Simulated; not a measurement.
A run for the program: R-r2SCAN/def2-TZVPPD on CH4 (SMILES C) with ghost functions, monomers drawn apart or pushed together. Files ending in .json are basis or fitting sets from the Basis Set Exchange.

Input:
```yaml
crystal:
  periodic: [false, false, false]
  atoms:
    - {symbol: C, position_ang: [-0.10972765, 0.29141578, 6.67055060]}
    - {symbol: H, position_ang: [-0.32598025, 1.25483090, 6.21129634]}
    - {symbol: H, position_ang: [-0.86098260, -0.43350694, 6.36061271]}
    - {symbol: H, position_ang: [0.87438767, -0.04855159, 6.35139969]}
    - {symbol: H, position_ang: [-0.12627383, 0.39234546, 7.75491124]}
basis:
  gaussian:
    orbitals: def2-TZVPPD.json
    ghost_atoms:
      - {symbol: C, position_ang: [0.04221449, -0.11211833, 0.06518686]}
      - {symbol: H, position_ang: [-0.06439398, -1.09325900, 0.52546081]}
      - {symbol: H, position_ang: [0.07891513, -0.21940730, -1.01807791]}
      - {symbol: H, position_ang: [-0.80741849, 0.51078816, 0.34105329]}
      - {symbol: H, position_ang: [0.96164519, 0.35402960, 0.41628357]}
hamiltonian:
  xc: {name: r2SCAN}
scf: {lower_state_search: off}
```

The log:

```
WARN dft: RAYON_NUM_THREADS=1 ignored (pool sized by the plan → 1); use --threads N
Functional definition: r2SCAN
these checks for a lower state are left out or cut short: stability, starts, cluster_reference, orbital_swaps, neighbouring_geometries, increment
integrals: 0.05 GiB planned
774 factors; their error is unknown
mean field: 0.57 GiB planned
mean field evaluation 1: about -1096.0171 eV, gradient 5.2e1 eV
mean field evaluation 2: about -1093.1219 eV, gradient 5.8e1 eV
mean field evaluation 4: about -1102.1010 eV, gradient 1.8e-1 eV
mean field evaluation 8: about -1102.0856 eV, gradient 4.5e-1 eV
mean field -1102.08584618 eV, -40.5009078265 hartree, gradient 8.6e-6 eV, S^2 0.000000; 0 other end points of the search recorded, 0 dependent functions left out
reference -1102.08585410 eV, -40.5009081175 hartree; 5, 5 occupied and 205, 205 virtual orbitals, 774 factors
Total energy: -1102.08585410 eV, -40.5009081175 hartree
Checks for a lower state left out: stability, starts, cluster_reference, orbital_swaps, neighbouring_geometries, increment
```

The run converged.

Cost: roughly 1.1 core-seconds.
